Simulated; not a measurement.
Two isomers of C3H7FN2: A = `N=C(CN)CF`, B = `C=NC(C)(N)F`.

Gas-phase electronic energies from the program, PBE0-D4/def2-TZVP geometries. CCSD(T)/CBS is the MP2 limit (def2-TZVPP, def2-QZVPP) plus CCSD(T) − MP2 in def2-TZVPP, frozen cores. Functionals use def2-TZVPP. B3LYP here is the variant with VWN-RPA as its local correlation; programs differ in this. Each species was taken in one conformer, which may not be the lowest.

(1) Which is lower in electronic energy at CCSD(T)/CBS, and by how much? (Estimate.)

(2) Give E(B) − E(A) in kcal/mol with PBE0-D4, r2SCAN-D4, B2PLYP, B3LYP, CCSD/def2-TZVPP, PBE-D4, HF/def2-TZVPP. (Estimate.)

Largest T1 diagnostic: 0.012.

Results:

(1) The calculation gave: B, by 5.7 kcal/mol.

(2) The calculation gave: PBE0-D4 -4.7, r2SCAN-D4 -6.6, B2PLYP -5.3, B3LYP -4.6, CCSD/def2-TZVPP -5.5, PBE-D4 -4.9, HF/def2-TZVPP -5.3. None reverses the order clearly.

Wall times of runs on species here: CCSD(T)/def2-TZVPP single point (2 runs), 3.2 to 7.3 min each. They ran on 4 threads of Arm Neoverse V1 or Intel Xeon Platinum 8488C. Shared hosts; development build.
